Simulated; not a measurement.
Molecule: C$_{4}$H$_{3}$O, charge 0, multiplicity 2. SMILES: [c]1ccco1
Coordinates optimised at B3LYP-D3(BJ)/def2-TZVP:
```
C
C 1 1.3541
H 2 1.0744 1 134.70
H 1 1.0774 2 126.30 3 0.00
O 2 1.3837 3 115.79 1 -180.00
C 5 1.3270 2 105.68 3 180.00
C 6 1.3513 5 114.05 2 0.00
H 7 1.0745 6 128.18 5 -180.00
```
Charge 0, spin multiplicity 2.

Property: size of the dipole moment, in D. Conventions: non-relativistic; UHF or UKS for open shells; 6-311+G** with 5d; dispersion terms only where a functional's name holds one; no spin-orbit coupling; LANL2DZ all-electron up to Ne; 6-31G* and kin with 6d, 5d where marked. Ab initio and DFT rows: single points at B3LYP-D3(BJ) geometries.

```
level            program  size of the dipole moment (D)
---------------  -------  -----------------------------
B3LYP/STO-3G     unnamed                           0.58
B3LYP/3-21G      unnamed                           1.47
B3LYP/LANL2DZ    unnamed                           1.81
B3LYP/6-31G      unnamed                           1.65
B3LYP/6-31G*     unnamed                           1.32
B3LYP/6-31+G*    unnamed                           1.48
B3LYP/6-31G**    unnamed                           1.31
B3LYP/def2-SVP   unnamed                           1.32
B3LYP/cc-pVDZ    unnamed                           1.26
B3LYP/6-311+G**  unnamed                           1.48
```

No value to compare with is used here. The 10 habitual levels span 0.58 (B3LYP/STO-3G) to 1.81 D (B3LYP/LANL2DZ).

The sets are all those run for this method; runs whose electronic state is in doubt are left out.
